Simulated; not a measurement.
**Surface energy of the (110) face (lowest termination tried) of rock-salt PbS at several levels of theory**

No measured value is used here.

```json
[
 {"level (code)": "PBE", "value (J/m²)": "0.30"},
 {"level (code)": "PBEsol", "value (J/m²)": "0.43"},
 {"level (code)": "r²SCAN", "value (J/m²)": "0.35"}
]
```

Density-functional levels without +SOC have no spin–orbit coupling. Computed faces keep the 1×1 surface cell. The slabs are eight atomic layers thick, and on relaxation their layers draw together in pairs right through to the middle, so these values belong to thin slabs and may differ from those of a thick crystal. Each level is taken at its own relaxed cell. The program's density-functional and Hartree–Fock values are scalar-relativistic unless marked +SOC, with PAW data made under PBE.

The program is a quantum-chemistry and plane-wave code.
